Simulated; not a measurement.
PbS (rock salt, Fm-3m), the unnamed program at the r²SCAN level (PAW), all energies at zero smearing, with the estimated change up to a 700 eV cutoff added, with one set of potentials and settings (totals compare only within such a set). Cell of 2 atoms (1 Pb, 1 S): -12828.004 eV.

```tsv
element	reference phase	E (eV/atom)
Pb	Fm-3m, 1 atoms in the cell	-11920.8594
S	P2/c, 32 atoms in the cell	-905.8156
```

Formation energy per atom, worked out: (-12828.004 − 1×(-11920.8594) − 1×(-905.8156))/2 = -0.664 eV/atom (-64 kJ per mol of atoms), at 0 K, without zero-point energy or fitted corrections.

Measured, for comparison: ΔH_f (eV/atom) -0.51 [room temperature; 298 K; as given in McBride, Gordon, Reno, NASA TM-4513 (1993)] against -0.66. The calculation is for a static lattice.

Symmetry was held in the r²SCAN relaxation. The references are the lowest solids computed at this level, not always the standard phases. Spin–orbit coupling is left out wherever it is not named.

Potentials: the later of the program's two PAW sets.
